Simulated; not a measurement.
The input, for the program:

```yaml
crystal:
  periodic: [false, false, false]
  atoms:
    - {symbol: Ga, position_ang: [0.000000, 0.000000, 0.000000]}
    - {symbol: H, position_ang: [0.000000, 0.000000, 1.602600]}
basis:
  gaussian: {orbitals: aug-cc-pVDZ}
total_charge: -1
magnetization: {spin_polarized: false, initial_magnetization: 5}
hamiltonian: {xc: hf}
output: {orbitals: {seedname: orbitals}}
```

```sh
$ dft run in.yaml --threads 1 --pin off --events-out ev --progress --plain --max-ram 2393MiB
```

Log:

```
493 factors; integrals over basis functions are off by at most 6.5e-4 eV
mean field evaluation 1: about -52328.5169 eV, gradient 2.1e1 eV
mean field evaluation 2: about -52328.5932 eV, gradient 2.1e1 eV
mean field evaluation 4: about -52340.9758 eV, gradient 3.7e0 eV
mean field evaluation 8: about -52341.4138 eV, gradient 2.1e-1 eV
mean field evaluation 16: about -52341.4193 eV, gradient 4.5e-6 eV
mean field evaluation 32: about -52341.4193 eV, gradient 6.8e-3 eV
mean field evaluation 64: about -52341.4112 eV, gradient 1.2e-1 eV
mean field evaluation 96: about -52341.1245 eV, gradient 9.8e-1 eV
mean field evaluation 128: about -52337.6032 eV, gradient 2.1e0 eV
mean field evaluation 160: about -52336.6337 eV, gradient 5.6e0 eV
mean field evaluation 192: about -52341.4436 eV, gradient 5.7e-2 eV
a density is far from that of the atoms, so the factors are made again for it
505 factors; integrals over basis functions are off by at most 6.5e-4 eV
mean field evaluation 224: about -52341.4193 eV, gradient 4.6e-6 eV
mean field -52341.41933990 eV, -1923.5116824532 hartree, gradient 4.9e-6 eV, S^2 8.750000; 0 other end points of the search recorded, 0 dependent functions left out
reference -52341.41933990 eV, -1923.5116824532 hartree; 19, 14 occupied and 26, 31 virtual orbitals, 505 factors
Total energy: -52341.41933990 eV, -1923.5116824532 hartree
```

Ran on 1 thread of Arm Neoverse V1, shared host: 1.9 s wall, 0.15 GiB peak host memory.
